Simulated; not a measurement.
in.yaml

```yaml
crystal:
  periodic: [false, false, false]
  atoms:
    - {symbol: Zr, position_ang: [0.000000, -0.300016, 0.000000]}
    - {symbol: N, position_ang: [0.000000, 0.976983, -1.477033]}
    - {symbol: N, position_ang: [0.000000, 0.976983, 1.477033]}
basis:
  gaussian: {orbitals: def2-TZVPP}
magnetization: {spin_polarized: true, initial_magnetization: 2}
hamiltonian: {xc: {name: PBE}}
output: {orbitals: {seedname: orbitals}}
```

```sh
$ dft run in.yaml --threads 2 --pin off --events-out ev --progress --plain --max-ram 24576MiB --backend cuda --devices 0, --max-vram 18GiB
```

Output:

```
622 factors; their error is unknown
mean field evaluation 1: about -4233.1506 eV, gradient 6.5e1 eV
mean field evaluation 2: about -3870.3300 eV, gradient 2.3e2 eV
mean field evaluation 4: about -4253.2556 eV, gradient 5.9e0 eV
mean field evaluation 8: about -4253.4900 eV, gradient 1.1e0 eV
mean field evaluation 16: about -4253.4954 eV, gradient 2.1e-3 eV
mean field evaluation 32: about -4233.1506 eV, gradient 6.5e1 eV
mean field evaluation 64: about -4253.4754 eV, gradient 9.8e-1 eV
mean field evaluation 96: about -4253.0560 eV, gradient 6.5e-1 eV
mean field evaluation 128: about -4248.2386 eV, gradient 2.1e1 eV
mean field evaluation 160: about -4251.3765 eV, gradient 1.3e0 eV
mean field evaluation 192: about -4252.5944 eV, gradient 2.3e0 eV
mean field -4253.49539960 eV, -156.3130728127 hartree, gradient 7.4e-6 eV, S^2 2.057354; 12 other end points of the search recorded, 0 dependent functions left out
reference -4253.49545879 eV, -156.3130749878 hartree; 14, 12 occupied and 104, 106 virtual orbitals, 622 factors
Total energy: -4253.49545879 eV, -156.3130749878 hartree
```

Ran on 2 threads of AMD EPYC 7R13 with a shared H100 80 GB, shared host: 27 s wall, 0.8 GiB peak host memory.
